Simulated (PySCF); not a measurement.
Gas-phase reaction: 4 Al(CH3)3 → 4 AlH(CH3)2 + C4H8 (1-butene)

Energies from PySCF, thermal terms from the rigid-rotor harmonic-oscillator model, ideal gas at 1 bar. S°(298 K) at PBE0/def2-TZVP differs from the NASA 1993 table for C4H8 (1-butene) (-15 J/mol/K); whether the harmonic model or the table's entry is off was not settled. † marks an energy on the PBE0/def2-TZVP geometry and frequencies; other levels use their own. MP2 freezes the core. 6-31G* has spherical d functions here. All species are closed-shell singlets. B3LYP is the form with VWN-RPA correlation. Methyl groups turn as free rotors in Al(CH3)3, AlH(CH3)2. AlH(CH3)2: computed as isolated molecules; such fragments, hydroxides, amides, oligomers or adducts are transient or little studied in the gas. MP2 isn't extrapolated to the basis-set limit; its ΔH°(298 K) is 223.8 kJ in def2-SVP and 263.2 kJ in def2-TZVPP. The harmonic model lacks anharmonicity and excited electronic states, which grow with temperature; levels with a mode under 35 cm⁻¹ are left out. Internal rotation in C4H8 (1-butene) is treated as a harmonic vibration of one conformer, which makes the entropy rough.

| level | ΔE electronic, kJ | ΔH°(298 K), kJ | ΔS°(298 K), J/K | ΔG°(1600 K), kJ |
|---|---|---|---|---|
| B3LYP/6-31G* | 235 | 215 | 147 | -19 |
| B3LYP/def2-TZVP† | 250 | 232 | 145 | 5 |
| MP2/def2-TZVPP† | 281 | 263 | 145 | 36 |
| PBE0/def2-TZVP | 275 | 257 | 145 | 30 |
| r2SCAN/def2-TZVP† | 285 | 267 | 145 | 39 |
| LDA/def2-TZVP† | 293 | 275 | 145 | 48 |
ΔH° is lowest at B3LYP/6-31G* and highest at LDA/def2-TZVP†. No reference value is set beside these.
